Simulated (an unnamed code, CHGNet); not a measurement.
HgS (P3₂21, No. 154): lattice parameter c by level of theory

No measured value is used here.

| level (code) | value (Å) |
|---|---|
| CHGNet 0.3.0 | 9.918 |
| LDA (unnamed code) | 9.284 |
| PBE (unnamed code) | ___ |
| PBE+SOC (unnamed code) | 9.741 |
| PBEsol (unnamed code) | 9.408 |
| PBEsol+SOC (unnamed code) | ___ |
| PBE-D4 (unnamed code) | 9.508 |
| HSE06 (unnamed code) | 9.712 |

Task: Fill in the missing entries.

Result: 
- PBE (unnamed code), value (Å): 9.761
- PBEsol+SOC (unnamed code), value (Å): 9.377

Density-functional levels without +SOC have no spin–orbit coupling. CHGNet 0.3.0, PBE, PBE+SOC, HSE06: the cell's volume is over a tenth larger than the published one: the level's own overestimate first of all, though another phase or state, or a fault of the published cell, is possible. Cutoffs and k meshes differ between the levels. The unnamed code's density-functional and Hartree–Fock values are scalar-relativistic unless marked +SOC, with PAW data made under PBE.

Machine-learned potentials (CHGNet 0.3.0) are trained on DFT data: a solid inside that data is no test of them.
